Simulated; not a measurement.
Input (RI-MP2/aug-cc-pVTZ): A basis named .json is the Basis Set Exchange file of that set.

Input:
```yaml
crystal:
  periodic: [false, false, false]
  atoms:
    - {symbol: C, position_ang: [-0.93142677, -0.09091136, 0.00145351]}
    - {symbol: O, position_ang: [-0.72481975, -1.27177619, -0.01909734]}
    - {symbol: O, position_ang: [0.00102861, 0.86771547, 0.01461126]}
    - {symbol: H, position_ang: [-1.92588670, 0.37448781, 0.01247871]}
    - {symbol: C, position_ang: [1.36673924, 0.41140192, 0.00254944]}
    - {symbol: H, position_ang: [1.97490570, 1.31077974, 0.01574845]}
    - {symbol: H, position_ang: [1.56756136, -0.20280897, 0.87923757]}
    - {symbol: H, position_ang: [1.56187403, -0.17291625, -0.89559380]}
basis:
  gaussian:
    orbitals: aug-cc-pVTZ
    fitting: {mean_field: def2-universal-jkfit, correlation: aug-cc-pVTZ-RIFIT.json}
total_charge: 1
magnetization: {spin_polarized: true, initial_magnetization: 1}
correlation: {method: mp2, electrons: outside_noble_gas}
```

End of the output:

```
WARN dft: RAYON_NUM_THREADS=4 ignored (pool sized by the plan → 4); use --threads N
Functional definition: HF
integrals: 0.32 GiB planned
376 factors; integrals over basis functions are off by at most 9.3e-1 eV
mean field: 0.75 GiB planned
mean field evaluation 1: about -6183.2896 eV, gradient 3.8e1 eV
mean field evaluation 2: about -6186.7194 eV, gradient 2.9e1 eV
mean field evaluation 4: about -6189.6916 eV, gradient 4.0e0 eV
mean field evaluation 8: about -6190.5637 eV, gradient 1.4e0 eV
mean field evaluation 16: about -6191.3466 eV, gradient 3.2e-1 eV
mean field evaluation 32: about -6191.2445 eV, gradient 3.5e0 eV
mean field -6191.34856605 eV, -227.5278631554 hartree, gradient 3.9e-6 eV, S^2 0.766006; 6 other end points of the search recorded, 0 dependent functions left out
4 core orbitals not correlated
608 factors; their error is unknown
reference -6191.34856605 eV, -227.5278631554 hartree; 12, 11 occupied and 260, 261 virtual orbitals, 608 factors
second order -20.24399869 eV of doubles, -0.00000000 eV of singles
Total energy: -6211.59256474 eV, -228.2718163856 hartree
```
